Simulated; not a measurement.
Reaction: CH4 (SMILES C) → CH4+ (parent SMILES C, doublet) + e-
Each species at its own B3LYP-D3(BJ)/def2-TZVP minimum: Td for CH4, D2d for CH4+. Experiment and coupled-cluster theory give the Jahn-Teller-distorted cation a C2v structure; the ionisation energy here is to the D2d form.

Total energies in hartree. Open shells are spin-unrestricted; no spin-orbit coupling. Cores are frozen in correlated methods. No relativity. The spin of CH4+ (parent SMILES C, doublet) was assumed, and the state is the lowest solution found for it.

```tsv
species	HF/cc-pVTZ	CCSD(T)/cc-pVTZ	HF/cc-pVQZ	CCSD(T)/cc-pVQZ	CCSDT(Q)/cc-pVQZ
1: CH4 (methane, SMILES C)	-40.21333	-40.43810	-40.21615	-40.45088	-40.45140
2: CH4+ (parent SMILES C, doublet)	-39.77406	-39.96566	-39.77674	-39.97682	-39.97751
```

Q: Work out the adiabatic ionisation energy (0 K, harmonic B3LYP-D3(BJ) zero-point energies) in eV: take Hartree-Fock from cc-pVQZ, extrapolate the CCSD(T) correlation energy as X^-3 (X = 3, 4), and add CCSDT(Q) - CCSD(T) in cc-pVQZ. The further terms named in the bracket sum to -0.00872 hartree. 1 hartree = 27.211 eV.

A: 
Species 1: correlation (64·(-0.23473) - 27·(-0.22477))/37 = -0.24200; step -0.00052; E1 = -40.21615 + (-0.24200) + (-0.00052) = -40.45867
Species 2: correlation (64·(-0.20008) - 27·(-0.19160))/37 = -0.20627; step -0.00069; E2 = -39.77674 + (-0.20627) + (-0.00069) = -39.98370
-1·E1 +1·E2 -0.00872 = 0.46625 hartree = 12.69 eV.
